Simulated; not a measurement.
Input: A basis named .json is the Basis Set Exchange file of that set.

Input:
```yaml
crystal:
  periodic: [false, false, false]
  atoms:
    - {symbol: F, position_ang: [-0.02225252, 1.11779558, -0.29098290]}
    - {symbol: O, position_ang: [0.18529947, -0.00260891, 0.50398691]}
    - {symbol: F, position_ang: [-0.07464433, -1.11750055, -0.28329124]}
    - {symbol: H, position_ang: [-0.61032413, 0.01821598, 1.13657204]}
basis:
  gaussian:
    orbitals: cc-pwCVTZ.json
total_charge: 1
magnetization: {spin_polarized: false}
correlation: {method: ccsd_t, frozen_orbitals: {F: 0, H: 0, O: 0}}
```

Question: Which total energy does the run end on?

Answer: -274.71801 Eh (CCSD(T,full)/cc-pwCVTZ). The run takes very roughly 30 core-seconds.
